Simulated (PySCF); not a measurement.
Isomers of C5HN, one conformer each; single-point electronic energies without zero-point terms and without any empirical dispersion term.

Computed with PySCF at wB97X-D/pcSseg-2, non-relativistic, each on one gas-phase PBE0-D3(BJ)/def2-TZVP geometry that isn't relaxed in the solvent. The solvent is an IEF-PCM continuum (cavity from Bondi-type radii × 1.2). The model holds no explicit solvent molecules, cavitation or dispersion.

| isomer | relative energy, gas (kcal/mol) | dipole (D) |
| --- | --- | --- |
| `C(#CC#N)C#C` | 0.0 | 4.66 |
| `[C-]#[N+]C#CC#C` | 25.0 | 3.11 |

**Question.** How do the relative energies look in chloroform (ε = 4.711)?

**Answer.** 
```csv
isomer,"relative energy, solvent (kcal/mol)",E(solvent) − E(gas) (kcal/mol),dipole in solvent (D)
`C(#CC#N)C#C`,0.0,-3.4,5.90
`[C-]#[N+]C#CC#C`,26.0,-2.4,3.80
```

The order is unchanged. `C(#CC#N)C#C` gains most from the continuum, and it has the largest gas-phase dipole. The gains span 1.0 kcal/mol, the gas-phase energies 25.0 kcal/mol.

Timing: 4 timed runs behind this (wB97X-D/pcSseg-2 NMR shielding; inputs of 7 atoms) took 15 to 35 s of wall time each, on one thread of Arm Neoverse N1 or Intel Xeon 6975P-C. The hosts were shared with other jobs, which can slow a run.
